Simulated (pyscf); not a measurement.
This saddle point was located with ωB97X-D3(BJ)/def2-SVP in PySCF.

```xyz
8

Ag     0.0628     0.7303    -0.8470
S      1.8073    -0.6363    -0.1042
H      2.2052     0.1830     0.8901
Si    -1.1170    -0.5320     0.7694
H     -1.3721     1.4268    -1.0837
H     -1.1108    -1.9346     0.2939
H     -2.5154    -0.0361     0.8375
H     -0.4687    -0.3160     2.0845
```
Charge 0, spin multiplicity 1.

Surface: singlet, charge 0. Lowest wavenumbers (cm⁻¹): 150i, 147, 279, 308, 340.

### Question
What reaction is this the transition state of?

### Answer
HS–Ag + silane (SiH₄) <-> AgH + H₃Si–SH, an exchange by way of silver, which at the saddle binds the hydrogen, the silyl group and the sulfur at once, with the Si–H bond already broken. Read from left to right: Ag–S, H–Si broken and Ag–H, S–Si formed. At ωB97M-D3(BJ)/def2-TZVP it lies +0.62 eV from the left side and +0.32 eV from the right (each side as separated species at their lowest minima found). On the reactant side the descent ends in an adduct with a Ag–Si, Ag–H contact, 0.75 eV under the separated species and 1.14 eV under the saddle at ωB97X-D3(BJ)/def2-TZVP. On the product side the descent ends in an adduct with a Ag–S contact, 1.02 eV under the separated species and 1.05 eV under the saddle at ωB97X-D3(BJ)/def2-TZVP. What is counted as formed (Ag–H) is already present as a longer contact in the reactant adduct; forming that adduct is a step of its own. What is counted as broken (Ag–S) persists as a longer contact in the product adduct; parting that adduct is a step of its own. At ωB97X-D3(BJ)/def2-TZVP the barrier from the zero used here is 0.38 eV. This is the saddle that the search found; another between the same sides may lie lower. Elements past Kr carry the def2 core potentials, without spin-orbit coupling.
